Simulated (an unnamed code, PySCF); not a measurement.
Wanted: the gas-phase enthalpy of formation of C#CC#C at 298 K. Reaction (SMILES): C#CC#C + 2 C (CH4) → 2 C#C (C2H2) + CC (C2H6) [ethane]; bond separation energy.

Structures are relaxed separately at B3LYP-D3(BJ)/def2-TZVP in the unnamed code. Valence correlation only, unless marked. Open shells are spin-unrestricted. Spin-orbit coupling is left out. Non-relativistic. Basis-set limits of correlation are two-point, X^-3; Hartree-Fock from the larger set. The bracket is a focal-point correction in the basis named. Unstable Hartree-Fock reference: C#CC#C. Thermal terms are rigid-rotor harmonic-oscillator values from B3LYP-D3(BJ) frequencies (PySCF) at 298.15 K and 1 atm. 1 Eh = 627.5095 kcal/mol. PBE is always shown; the other two functionals were drawn at random. The atomisation route leaves out scalar relativity and anharmonic zero-point terms, the atoms' spin-orbit terms, and in the frozen-core level the core correlation. Atomic data: G2/97 table in ASE.

Tabulated enthalpies of formation of the partners: C#C (C2H2) 54.6 kcal/mol, ATcT 1.112; C (CH4) -17.8 kcal/mol, ATcT 1.112; CC (C2H6) -20.0 kcal/mol, ATcT 1.112.

| level | computed ΔH of the reaction (kcal/mol) | ΔHf by atomisation and measured atoms (kcal/mol) |
|---|---|---|
| PBE/def2-TZVPD (unnamed code) | 21.5 | 80.3 |
| PBE0-D4/def2-TZVPD (unnamed code + dftd4) | 19.0 | 102.0 |
| wB97X-V/def2-TZVPD (unnamed code) | 14.2 | 118.5 |
| RI-MP2/CBS(cc-pVTZ,cc-pVQZ)+[CCSD(T)-MP2]/cc-pVTZ (unnamed code) | 14.5 | 114.0 |

Derive ΔHf from the reaction at each level, and compare how far the levels part by the two routes.


The partners sum to 124.8 kcal/mol (products minus other reactants), so ΔHf = (124.8 - ΔH):
- PBE/def2-TZVPD: 103.3; errors -6.7 by the reaction, -29.7 by atomisation
- PBE0-D4/def2-TZVPD: 105.8; errors -4.2 by the reaction, -8.0 by atomisation
- wB97X-V/def2-TZVPD: 110.6; errors +0.6 by the reaction, +8.5 by atomisation
- RI-MP2/CBS(cc-pVTZ,cc-pVQZ)+[CCSD(T)-MP2]/cc-pVTZ: 110.3; errors +0.3 by the reaction, +4.0 by atomisation
All levels span 7.3 kcal/mol by the reaction and 38.2 by atomisation; without PBE they span 4.8 and 16.5. The errors are against the measured 110.0 kcal/mol (ATcT 1.112).
